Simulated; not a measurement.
Born–Oppenheimer molecular dynamics of FH2SSi (5 atoms, charge 0, multiplicity 2). It starts at the highest image of a converged band, a first-order saddle point between two minima.

Method: UKS PBE0-D4/def2-SVP.

```yaml
ensemble: NVE (velocity Verlet)
time_step: 0.5 fs
steps_asked: 200
starting_velocities_drawn_for: 300 K
seed: 12152
```

Frames 0.5 fs apart, positions in Å, forces in eV/Å.

Velocities at 55.0 fs (Å/ps):

```
F 0.83 1.91 -0.80
Si 1.44 -1.64 1.72
S -2.83 0.35 -3.17
H -5.36 1.74 -8.32
H 39.56 -3.00 76.23
```

```xyz
5
Properties=species:S:1:pos:R:3:forces:R:3 time_fs=55.0 energy_less_start_eV=-0.320 T=1128
F -0.478 -0.143 1.711 0.75 0.02 0.03
Si 0.141 -0.373 0.210 -2.10 0.84 -0.54
S -0.512 1.216 -1.130 -0.98 -1.91 -0.02
H -1.070 -1.030 -0.457 0.71 -0.83 0.28
H 0.229 2.256 -1.199 1.62 1.89 0.26
5
Properties=species:S:1:pos:R:3:forces:R:3 time_fs=55.5 energy_less_start_eV=-0.361 T=1230
F -0.478 -0.142 1.711 0.74 0.01 0.05
Si 0.142 -0.374 0.210 -2.19 0.83 -0.64
S -0.513 1.216 -1.131 -0.62 -1.53 -0.02
H -1.072 -1.030 -0.461 0.75 -0.84 0.31
H 0.251 2.256 -1.161 1.32 1.52 0.29
5
Properties=species:S:1:pos:R:3:forces:R:3 time_fs=56.0 energy_less_start_eV=-0.405 T=1342
F -0.477 -0.141 1.710 0.73 0.01 0.08
Si 0.142 -0.374 0.211 -2.27 0.82 -0.72
S -0.515 1.216 -1.133 -0.14 -1.00 0.02
H -1.072 -1.032 -0.464 0.77 -0.84 0.34
H 0.276 2.261 -1.121 0.90 1.01 0.29
5
Properties=species:S:1:pos:R:3:forces:R:3 time_fs=56.5 energy_less_start_eV=-0.441 T=1434
F -0.477 -0.140 1.710 0.72 0.01 0.10
Si 0.142 -0.375 0.212 -2.32 0.82 -0.80
S -0.516 1.216 -1.135 0.39 -0.42 0.10
H -1.070 -1.036 -0.466 0.79 -0.85 0.35
H 0.302 2.267 -1.082 0.42 0.44 0.24
5
Properties=species:S:1:pos:R:3:forces:R:3 time_fs=57.0 energy_less_start_eV=-0.461 T=1485
F -0.476 -0.139 1.709 0.71 0.01 0.12
Si 0.142 -0.376 0.213 -2.35 0.81 -0.86
S -0.518 1.216 -1.136 0.92 0.13 0.22
H -1.067 -1.042 -0.468 0.79 -0.86 0.36
H 0.331 2.275 -1.041 -0.07 -0.10 0.15
5
Properties=species:S:1:pos:R:3:forces:R:3 time_fs=57.5 energy_less_start_eV=-0.463 T=1491
F -0.475 -0.139 1.709 0.69 0.02 0.15
Si 0.142 -0.376 0.213 -2.36 0.80 -0.92
S -0.519 1.216 -1.138 1.41 0.62 0.37
H -1.061 -1.050 -0.468 0.78 -0.86 0.37
H 0.358 2.283 -1.000 -0.52 -0.58 0.04
5
Properties=species:S:1:pos:R:3:forces:R:3 time_fs=58.0 energy_less_start_eV=-0.451 T=1459
F -0.474 -0.138 1.709 0.67 0.02 0.17
Si 0.142 -0.377 0.214 -2.35 0.80 -0.97
S -0.520 1.216 -1.139 1.83 1.01 0.54
H -1.054 -1.061 -0.468 0.77 -0.87 0.36
H 0.385 2.289 -0.960 -0.91 -0.96 -0.10
5
Properties=species:S:1:pos:R:3:forces:R:3 time_fs=58.5 energy_less_start_eV=-0.429 T=1406
F -0.473 -0.137 1.708 0.65 0.02 0.19
Si 0.141 -0.377 0.214 -2.33 0.80 -1.02
S -0.521 1.216 -1.141 2.17 1.31 0.71
H -1.044 -1.073 -0.467 0.74 -0.87 0.36
H 0.409 2.293 -0.919 -1.23 -1.26 -0.24
5
Properties=species:S:1:pos:R:3:forces:R:3 time_fs=59.0 energy_less_start_eV=-0.406 T=1347
F -0.472 -0.136 1.708 0.63 0.03 0.21
Si 0.141 -0.377 0.214 -2.29 0.80 -1.05
S -0.522 1.216 -1.142 2.43 1.52 0.88
H -1.033 -1.087 -0.465 0.71 -0.87 0.34
H 0.431 2.294 -0.879 -1.48 -1.47 -0.39
5
Properties=species:S:1:pos:R:3:forces:R:3 time_fs=59.5 energy_less_start_eV=-0.388 T=1300
F -0.471 -0.135 1.708 0.60 0.03 0.23
Si 0.140 -0.378 0.215 -2.23 0.79 -1.08
S -0.523 1.216 -1.144 2.63 1.66 1.04
H -1.020 -1.104 -0.462 0.67 -0.88 0.32
H 0.449 2.291 -0.840 -1.67 -1.61 -0.52
5
Properties=species:S:1:pos:R:3:forces:R:3 time_fs=60.0 energy_less_start_eV=-0.379 T=1279
F -0.470 -0.134 1.708 0.57 0.04 0.25
Si 0.139 -0.378 0.215 -2.17 0.79 -1.10
S -0.524 1.216 -1.145 2.76 1.73 1.19
H -1.006 -1.123 -0.458 0.63 -0.88 0.30
H 0.463 2.285 -0.802 -1.80 -1.68 -0.64
5
Properties=species:S:1:pos:R:3:forces:R:3 time_fs=60.5 energy_less_start_eV=-0.385 T=1293
F -0.469 -0.133 1.707 0.54 0.05 0.27
Si 0.137 -0.378 0.215 -2.09 0.78 -1.11
S -0.524 1.217 -1.146 2.84 1.75 1.31
H -0.990 -1.143 -0.454 0.58 -0.87 0.28
H 0.473 2.274 -0.766 -1.88 -1.70 -0.75
```

Of the whole run (100 fs, mean temperature of the second half 1515 K): The conserved energy stayed within 0.45 meV per atom of its start (net change 0.0074 meV per atom), so the integration is sound. The system heated up, since it started high on the potential surface and ran downhill. A run of 0.1 ps of so small a system gives no equilibrium averages.

The run took 13 min on 1 thread of Arm Neoverse N1, with other jobs on the host, peak memory 0.14 GiB.
